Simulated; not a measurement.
in.yaml

```yaml
crystal:
  periodic: [false, false, false]
  atoms:
    - {symbol: Ge, position_ang: [0.000000, 0.000000, 1.545900]}
    - {symbol: O, position_ang: [0.000000, 0.000000, -0.127100]}
    - {symbol: O, position_ang: [0.000000, 0.000000, -1.418800]}
basis:
  gaussian: {orbitals: def2-SVP}
magnetization: {spin_polarized: true, initial_magnetization: 0}
hamiltonian: {xc: {name: B3LYP}}
correlation: {method: ccsd, electrons: outside_noble_gas}
```

```sh
$ dft run in.yaml --threads 1 --pin off --events-out ev --progress --plain --max-ram 2393MiB
```

The program prints:

```
576 factors; integrals over basis functions are off by at most 1.0e-3 eV
mean field evaluation 1: about -60589.3434 eV, gradient 4.2e1 eV
mean field evaluation 2: about -60589.4051 eV, gradient 4.2e1 eV
mean field evaluation 4: about -60586.9305 eV, gradient 5.3e1 eV
mean field evaluation 8: about -60598.9841 eV, gradient 5.6e-1 eV
mean field evaluation 16: about -60598.9897 eV, gradient 4.8e-5 eV
mean field evaluation 32: about -60598.9412 eV, gradient 1.0e0 eV
mean field evaluation 64: about -60539.5873 eV, gradient 6.6e1 eV
mean field evaluation 96: about -60584.8179 eV, gradient 1.5e1 eV
mean field -60598.98968489 eV, -2226.9717954492 hartree, gradient 2.8e-6 eV, S^2 0.000000; 6 other end points of the search recorded, 0 dependent functions left out
16 core orbitals not correlated: weight in the atoms' cores, before any rotation towards them, 0.977 or more for the frozen orbitals, at most 0.017 for the correlated occupied ones
reference -60530.58953365 eV, -2224.4581362546 hartree; 8, 8 occupied and 36, 36 virtual orbitals, 576 factors
second order -15.15654482 eV of doubles, -0.80985490 eV of singles
cycle   1  -11.14078714 eV  change     4.7e0 eV  update   5.5e-1
cycle   2  -13.60661762 eV  change    -2.5e0 eV  update   6.9e-1
cycle   3  -13.81511229 eV  change   -2.1e-1 eV  update   5.9e-2
cycle   4  -13.85959158 eV  change   -4.4e-2 eV  update   2.6e-2
cycle   5  -13.84976175 eV  change    9.8e-3 eV  update   9.2e-3
cycle   6  -13.85201028 eV  change   -2.2e-3 eV  update   3.3e-3
cycle   7  -13.84890467 eV  change    3.1e-3 eV  update   2.4e-3
cycle   8  -13.84656305 eV  change    2.3e-3 eV  update   9.7e-4
cycle   9  -13.84659461 eV  change   -3.2e-5 eV  update   2.2e-4
cycle  10  -13.84654467 eV  change    5.0e-5 eV  update   1.2e-4
cycle  11  -13.84644667 eV  change    9.8e-5 eV  update   3.3e-5
cycle  12  -13.84643934 eV  change    7.3e-6 eV  update   1.1e-5
WARN: the results are in doubt because among natural orbitals full CI differs from the method by -0.229 eV
Total energy: -60544.43597300 eV, -2224.9669835151 hartree
In doubt: among natural orbitals full CI differs from the method by -0.229 eV
```

Ran on 1 thread of Arm Neoverse V2, shared host: 10 s wall, 0.19 GiB peak host memory.
